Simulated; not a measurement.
# Band gap of fcc Pd at several levels of theory

No measured gap is used here.

```
level (code)                   value (eV)  cell (Å³/atom)
-----------------------------  ----------  --------------
LDA+SOC                     0.00           14.72
PBE+SOC                     0.00           14.72
PBEsol+SOC                  0.00           14.72
PBE-D4                      0.00           14.91
PBEsol-D3(BJ)               0.00           14.07
r²SCAN-D4                   0.00           14.80
r²SCAN+rVV10                0.00           14.72
B3LYP (VWN-RPA form)        0.00           15.86
HSE06                       0.00           14.72
PBE0                        0.00           14.72
r²SCAN0                     0.00           14.77
Hartree–Fock                 [?]           29.01
```

Complete the blanks.


- Hartree–Fock, value (eV): 5.22

Computed values are for a static lattice. Levels without +SOC have no spin–orbit coupling; where heavier elements are present it shifts gaps, mostly down, and can invert bands. A gap of zero means that the bands touch or overlap; how far they overlap is not shown. The crystal itself was run without spin with PBE-D4, PBEsol-D3(BJ), r²SCAN-D4, r²SCAN+rVV10, B3LYP (VWN-RPA form), HSE06, PBE0, r²SCAN0, Hartree–Fock; a magnetic state was not tried in these runs. HSE06, PBE0: the run warned that the count of filled bands differs between k points. Hartree–Fock: the relaxed cell has about twice the measured volume, so the value is that of a strongly expanded, weakly bound crystal, not of Pd at its usual density. Values are at the level's own relaxed cell; LDA+SOC at the measured cell; PBE+SOC at the measured cell; PBEsol+SOC at the measured cell; HSE06 at the measured cell; PBE0 at the measured cell. Cutoffs and k meshes differ between the levels. The program's density-functional and Hartree–Fock values are scalar-relativistic unless marked +SOC, with PAW data made under PBE.
